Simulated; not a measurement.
Program: an electronic-structure code.

input.yaml

```yaml
crystal:
  periodic: [false, false, false]
  atoms:
    - { symbol: Si, position_ang: [0.305493, -0.22169, 0.112958] }
    - { symbol: Si, position_ang: [0.225002, 0.013993, 2.44819] }
    - { symbol: H, position_ang: [-0.57906, -1.079714, 3.067789] }
    - { symbol: H, position_ang: [1.613517, -0.075006, 3.00743] }
    - { symbol: H, position_ang: [-0.330602, 1.34459, 2.830958] }
    - { symbol: H, position_ang: [1.710028, -0.381935, -0.382252] }
    - { symbol: H, position_ang: [-0.26667, 0.976402, -0.578938] }
    - { symbol: H, position_ang: [-0.457569, -1.426719, -0.342989] }
    - { symbol: O, position_ang: [-2.515349, 0.129494, 1.233998] }
    - { symbol: H, position_ang: [-2.642036, 0.791147, 0.540445] }
    - { symbol: H, position_ang: [-2.752356, -0.700262, 0.797711] }
basis:
  gaussian: { orbitals: def2-SVP }
hamiltonian:
  xc: r2scan
neb:
  order_check: false
  images: 4
  f_tol: 0.05
  max_iterations: 8
  climbing: false
  final_atoms:
    - { symbol: Si, position_ang: [-0.41624956, 0.1526818, -0.79116736] }
    - { symbol: Si, position_ang: [-0.2599634, -0.31783468, 3.20678791] }
    - { symbol: H, position_ang: [-0.71076824, -0.54942929, 4.60926413] }
    - { symbol: H, position_ang: [1.08242355, -0.93044956, 2.99653373] }
    - { symbol: H, position_ang: [-0.21285292, 1.14445389, 2.92186442] }
    - { symbol: H, position_ang: [0.72532614, 0.19658708, 0.18007479] }
    - { symbol: H, position_ang: [-0.14826065, 1.09980786, -1.90482318] }
    - { symbol: H, position_ang: [-0.49923088, -1.24361165, -1.32402569] }
    - { symbol: O, position_ang: [-1.84498988, 0.65315979, -0.09307119] }
    - { symbol: H, position_ang: [-2.16508766, 0.13235714, 0.65330737] }
    - { symbol: H, position_ang: [-1.23994851, -0.96742239, 2.28055506] }
  initial_path:
    images:
      - { positions_ang: [[0.305493, -0.22169, 0.112958], [0.225002, 0.013993, 2.44819], [-0.57906, -1.079714, 3.067789], [1.613517, -0.075006, 3.00743], [-0.330602, 1.34459, 2.830958], [1.710028, -0.381935, -0.382252], [-0.26667, 0.976402, -0.578938], [-0.457569, -1.426719, -0.342989], [-2.515349, 0.129494, 1.233998], [-2.642036, 0.791147, 0.540445], [-2.752356, -0.700262, 0.797711]] }
      - { positions_ang: [[0.17815963, -0.1455902, 0.06506554], [0.14095002, 0.02611838, 2.49369834], [-0.86436238, -0.78972048, 3.07086153], [1.38205016, -0.39337269, 3.0306922], [-0.07122152, 1.36742138, 2.90109739], [1.56946302, -0.24458564, -0.43247063], [-0.44494276, 1.04243909, -0.5554643], [-0.55418669, -1.35212636, -0.38585897], [-2.26319753, 0.06854494, 0.99551052], [-2.55829841, 0.20589268, 0.36076611], [-2.20401554, -0.4147211, 1.19140226]] }
      - { positions_ang: [[0.05082625, -0.06949041, 0.01717308], [0.05689804, 0.03824376, 2.53920669], [-1.14966476, -0.49972695, 3.07393406], [1.15058331, -0.71173938, 3.05395439], [0.18815897, 1.39025276, 2.97123679], [1.42889803, -0.10723628, -0.48268926], [-0.62321551, 1.10847619, -0.5319906], [-0.65080439, -1.27753373, -0.42872895], [-2.01104605, 0.00759589, 0.75702305], [-2.47456081, -0.37936165, 0.18108722], [-1.65567508, -0.12918019, 1.58509353]] }
      - { positions_ang: [[-0.09352226, 0.00538395, -0.16365199], [-0.04009504, -0.02812178, 2.69092627], [-1.17600641, -0.39367001, 3.38222909], [1.04436462, -0.8828281, 3.05177514], [0.21170878, 1.35022554, 2.98941807], [1.23195766, 0.00846813, -0.3702239], [-0.59953364, 1.13315736, -0.79716763], [-0.65913676, -1.24091226, -0.62493628], [-1.87697423, 0.11232905, 0.49160921], [-2.37917114, -0.51111962, 0.20365969], [-1.35319358, -0.18261227, 1.88166234]] }
      - { positions_ang: [[-0.25488591, 0.07903288, -0.47740968], [-0.15002922, -0.17297823, 2.94885709], [-0.94338732, -0.47154965, 3.99574661], [1.06339408, -0.90663883, 3.02415443], [-0.00057207, 1.24733971, 2.95564125], [0.9786419, 0.10252761, -0.09507456], [-0.37389714, 1.11648261, -1.35099541], [-0.57918382, -1.24226195, -0.97448098], [-1.86098206, 0.38274442, 0.19926901], [-2.2721294, -0.18938124, 0.42848353], [-1.29657105, -0.57501733, 2.0811087]] }
      - { positions_ang: [[-0.41624956, 0.1526818, -0.79116736], [-0.2599634, -0.31783468, 3.20678791], [-0.71076824, -0.54942929, 4.60926413], [1.08242355, -0.93044956, 2.99653373], [-0.21285292, 1.14445389, 2.92186442], [0.72532614, 0.19658708, 0.18007479], [-0.14826065, 1.09980786, -1.90482318], [-0.49923088, -1.24361165, -1.32402569], [-1.84498988, 0.65315979, -0.09307119], [-2.16508766, 0.13235714, 0.65330737], [-1.23994851, -0.96742239, 2.28055506]] }
  n_images: 5
```

Command:

```bash
$ dft run input.yaml --threads 2 --pin off --max-ram 3072MiB --backend cpu --events-out ev --progress --plain --runs-dir out
```

Question: Does this input run?

Answer: The input was rejected before any iteration.

```
Error: YAML parse error: error: line 45 column 3: unknown field `n_images`, expected one of images, spring, climbing, order_check, relax_end_points, f_tol, exx_force_gate, max_iterations, max_displacement, density_extrapolation, optimiser, initial_path, freeze_fraction, magnetization_jump, magnetization_bend, levels_near_fermi, parallel_images, constraints, final_atoms
  --> <input>:45:3
   |
43 |       - { positions_ang: [[-0.25488591, 0.07903288, -0.47740968], […
44 |       - { positions_ang: [[-0.41624956, 0.1526818, -0.79116736], [-…
45 |   n_images: 5
   |   ^ unknown field `n_images`, expected one of images, spring, climbing, order_check, relax_end_points, f_tol, exx_force_gate, max_iterations, max_displacement, density_extrapolation, optimiser, initial_path, freeze_fraction, magnetization_jump, magnetization_bend, levels_near_fermi, parallel_images, constraints, final_atoms
```

The r2SCAN/def2-SVP path search behind this (11 atoms in its input) lasted 0.02 s of wall time on 2 threads of Arm Neoverse V2. The host was shared with other jobs. The program was a development build.
